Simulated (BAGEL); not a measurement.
# HF/6-31G(d) (density fitting with cc-pvqz-jkfit, spherical functions) run of C5H8 (spiropentane)

Aim: the vertical ionisation energy of C5H8 (spiropentane) at HF/6-31G* (density fitting with cc-pvqz-jkfit, spherical functions), from 2 runs. 

Program for the calculation: BAGEL 1.2.2.

2 further runs of the same task are left out: 2 that didn't finish. Runs told in other sessions of the task aren't counted.

### Step 1. The molecule

The species is C5H8 (13 atoms), meant as a singlet with charge 0. As SMILES, `C1CC12CC2`. The coordinates come from a PBE0-D4/def2-TZVP relaxation.

Bond lengths: C1–C2 1.518 Å, C1–C3 1.473 Å, C2–C3 1.473 Å, C3–C4 1.473 Å, C3–C5 1.473 Å, C4–C5 1.518 Å, C1–H6 1.084 Å, C1–H7 1.084 Å, C2–H8 1.084 Å, C2–H9 1.084 Å, C4–H10 1.084 Å, C4–H11 1.084 Å, C5–H12 1.084 Å, C5–H13 1.084 Å. Some angles: C1–C2–C3 59.0°, C2–C1–C3 59.0°, C1–C3–C2 62.0°, C1–C3–C4 137.3°, C1–C3–C5 137.3°, C2–C3–C4 137.3°, C2–C3–C5 137.3°, C4–C3–C5 62.0°, C3–C4–C5 59.0°, C3–C5–C4 59.0°.

### Step 2. The energy at HF/6-31G(d) (density fitting with cc-pvqz-jkfit, spherical functions)

File input.json:

```json
{ "bagel": [

{
  "title": "molecule",
  "basis": "6-31gs.json",
  "df_basis": "cc-pvqz-jkfit",
  "angstrom": "true",
  "geometry": [
    { "atom": "C", "xyz": [      -0.628060,       0.286420,       1.300910 ] },
    { "atom": "C", "xyz": [      -1.017930,      -0.940960,       0.497180 ] },
    { "atom": "C", "xyz": [       0.000000,       0.000020,       0.000010 ] },
    { "atom": "C", "xyz": [       1.364390,      -0.073670,      -0.549380 ] },
    { "atom": "C", "xyz": [       0.281610,       0.728210,      -1.248690 ] },
    { "atom": "H", "xyz": [      -0.044530,       0.131660,       2.201560 ] },
    { "atom": "H", "xyz": [      -1.346770,       1.096080,       1.360470 ] },
    { "atom": "H", "xyz": [      -1.994280,      -0.942410,       0.025600 ] },
    { "atom": "H", "xyz": [      -0.692030,      -1.906820,       0.866690 ] },
    { "atom": "H", "xyz": [       1.684080,      -0.998620,      -1.016190 ] },
    { "atom": "H", "xyz": [       2.153040,       0.477550,      -0.049550 ] },
    { "atom": "H", "xyz": [      -0.114270,       0.333180,      -2.177600 ] },
    { "atom": "H", "xyz": [       0.354750,       1.809360,      -1.211000 ] }
  ]
},

{ "title": "hf" },

{ "title": "print", "file": "orbitals.molden", "orbitals": "true" }

]}
```

The basis set 6-31G* is read from a file made from the Basis Set Exchange's data (not shown).

On the command line:

```bash
$ BAGEL_NUM_THREADS=1 BAGEL input.json > input.out
```

Output:

```text
* using 1 threads per process

  ===============================================================
  ===============================================================

  *** Geometry ***

  { "atom" : "C", "xyz" : [     -1.186861,      0.541255,      2.458364 ] },
  { "atom" : "C", "xyz" : [     -1.923609,     -1.778157,      0.939534 ] },
  { "atom" : "C", "xyz" : [      0.000000,      0.000038,      0.000019 ] },
  { "atom" : "C", "xyz" : [      2.578323,     -0.139216,     -1.038178 ] },
  { "atom" : "C", "xyz" : [      0.532166,      1.376117,     -2.359682 ] },
  { "atom" : "H", "xyz" : [     -0.084150,      0.248801,      4.160345 ] },
  { "atom" : "H", "xyz" : [     -2.545026,      2.071291,      2.570916 ] },
  { "atom" : "H", "xyz" : [     -3.768643,     -1.780897,      0.048377 ] },
  { "atom" : "H", "xyz" : [     -1.307747,     -3.603368,      1.637807 ] },
  { "atom" : "H", "xyz" : [      3.182450,     -1.887118,     -1.920321 ] },
  { "atom" : "H", "xyz" : [      4.068656,      0.902439,     -0.093636 ] },
  { "atom" : "H", "xyz" : [     -0.215939,      0.629619,     -4.115068 ] },
  { "atom" : "H", "xyz" : [      0.670380,      3.419195,     -2.288458 ] },

  Number of auxiliary basis functions:      938

  Since a DF basis is specified, we compute 2- and 3-index integrals:
    o Being stored without compression. Storage requirement is 0.055 GB

  Number of basis functions:       86
  Number of electrons      :       38

    * METHOD: MOLECULE                             1.18

  *** RHF ***

  === Nuclear Repulsion ===
   171.2821780888

      * DIIS with orbital gradients will be used.

  === RHF iteration (6-31gs.json) ===
      0       -193.78693372          0.01522822           0.17
      1       -193.90004202          0.00552977           0.17
      2       -193.91473984          0.00206957           0.17
      3       -193.91661337          0.00028160           0.17
      4       -193.91665866          0.00007020           0.17
      5       -193.91666118          0.00000562           0.18
      6       -193.91666123          0.00000177           0.18
      7       -193.91666123          0.00000042           0.17
      8       -193.91666123          0.00000005           0.18
      9       -193.91666123          0.00000001           0.18
     10       -193.91666123          0.00000000           0.17
    * SCF iteration converged.

    * Permanent dipole moment:
           (    0.000001,     0.000007,    -0.000002) a.u.

    * METHOD: HF                                   2.30

    * METHOD: PRINT                                0.02

  ===============================================================
```

Run time: 3.9 s. Hardware: 1 thread of Arm Neoverse V1, shared host; peak memory 0.2 GiB.

### Step 3. The doublet cation

File input.json:

```json
{ "bagel": [

{
  "title": "molecule",
  "basis": "6-31gs.json",
  "df_basis": "cc-pvqz-jkfit",
  "angstrom": "true",
  "geometry": [
    { "atom": "C", "xyz": [   -0.628060,    0.286420,    1.300910 ] },
    { "atom": "C", "xyz": [   -1.017930,   -0.940960,    0.497180 ] },
    { "atom": "C", "xyz": [    0.000000,    0.000020,    0.000010 ] },
    { "atom": "C", "xyz": [    1.364390,   -0.073670,   -0.549380 ] },
    { "atom": "C", "xyz": [    0.281610,    0.728210,   -1.248690 ] },
    { "atom": "H", "xyz": [   -0.044530,    0.131660,    2.201560 ] },
    { "atom": "H", "xyz": [   -1.346770,    1.096080,    1.360470 ] },
    { "atom": "H", "xyz": [   -1.994280,   -0.942410,    0.025600 ] },
    { "atom": "H", "xyz": [   -0.692030,   -1.906820,    0.866690 ] },
    { "atom": "H", "xyz": [    1.684080,   -0.998620,   -1.016190 ] },
    { "atom": "H", "xyz": [    2.153040,    0.477550,   -0.049550 ] },
    { "atom": "H", "xyz": [   -0.114270,    0.333180,   -2.177600 ] },
    { "atom": "H", "xyz": [    0.354750,    1.809360,   -1.211000 ] }
  ]
},
{
  "title": "uhf",
  "charge": 1,
  "nopen": 1
},
{
  "title": "print",
  "file": "orbitals.molden",
  "orbitals": "true"
}

]}
```

The basis set 6-31G* is read from a file made from the Basis Set Exchange's data (not shown).

On the command line:

```bash
$ BAGEL_NUM_THREADS=1 BAGEL input.json > input.out
```

Output:

```text
* using 1 threads per process

  ===============================================================
  ===============================================================

  *** Geometry ***

  { "atom" : "C", "xyz" : [     -1.186861,      0.541255,      2.458364 ] },
  { "atom" : "C", "xyz" : [     -1.923609,     -1.778157,      0.939534 ] },
  { "atom" : "C", "xyz" : [      0.000000,      0.000038,      0.000019 ] },
  { "atom" : "C", "xyz" : [      2.578323,     -0.139216,     -1.038178 ] },
  { "atom" : "C", "xyz" : [      0.532166,      1.376117,     -2.359682 ] },
  { "atom" : "H", "xyz" : [     -0.084150,      0.248801,      4.160345 ] },
  { "atom" : "H", "xyz" : [     -2.545026,      2.071291,      2.570916 ] },
  { "atom" : "H", "xyz" : [     -3.768643,     -1.780897,      0.048377 ] },
  { "atom" : "H", "xyz" : [     -1.307747,     -3.603368,      1.637807 ] },
  { "atom" : "H", "xyz" : [      3.182450,     -1.887118,     -1.920321 ] },
  { "atom" : "H", "xyz" : [      4.068656,      0.902439,     -0.093636 ] },
  { "atom" : "H", "xyz" : [     -0.215939,      0.629619,     -4.115068 ] },
  { "atom" : "H", "xyz" : [      0.670380,      3.419195,     -2.288458 ] },

  Number of auxiliary basis functions:      938

  Since a DF basis is specified, we compute 2- and 3-index integrals:
    o Being stored without compression. Storage requirement is 0.055 GB

  Number of basis functions:       86
  Number of electrons      :       38

    * METHOD: MOLECULE                             1.17

  *** Open-shell HF ***

  === Nuclear Repulsion ===
   171.2821780888

      * DIIS with orbital gradients will be used.

  === UHF iteration (6-31gs.json) ===
      0       -193.47942458          0.02370469           0.33
      1       -193.56774769          0.00568308           0.35
      2       -193.57424977          0.00178812           0.33
      3       -193.57523262          0.00067235           0.35
      4       -193.57548033          0.00018080           0.35
      5       -193.57562363          0.00010933           0.35
      6       -193.57572572          0.00005023           0.35
      7       -193.57575346          0.00002259           0.34
      8       -193.57575736          0.00001630           0.33
      9       -193.57575822          0.00001515           0.35
[... 20 lines of this table left out ...]
     30       -193.57576407          0.00000003           0.34
     31       -193.57576407          0.00000002           0.33
     32       -193.57576407          0.00000001           0.33
     33       -193.57576407          0.00000001           0.36
    * SCF iteration converged.

    * S^2 (UHF) is 0.7848

    * Permanent dipole moment:
           (    0.000291,     0.000158,    -0.000399) a.u.

    * METHOD: UHF                                 11.84

    * METHOD: PRINT                                0.02

  ===============================================================
```

Run time: 13 s. Hardware: 1 thread of Arm Neoverse V1, shared host; peak memory 0.2 GiB.

### Step 4. Outcome

Level: HF/6-31G* (density fitting with cc-pvqz-jkfit, spherical functions).

| quantity | value |
| --- | --- |
| singlet C5H8: total energy | -193.91666 Eh |
| singlet C5H8: dipole moment | 0.00 D |
| singlet C5H8: HOMO energy | -10.49 eV |
| singlet C5H8: LUMO energy | 7.03 eV |
| singlet C5H8: HOMO–LUMO gap | 17.52 eV |
| doublet cation: total energy | -193.57576 Eh |
| doublet cation: ⟨S²⟩ | 0.785 |
| vertical ionisation energy (to the doublet cation) | 9.276 eV |

In words: Removing an electron at fixed nuclei costs 9.28 eV (214 kcal/mol). The negative HOMO energy of the first species, 10.49 eV, lies 1.22 eV above that difference.
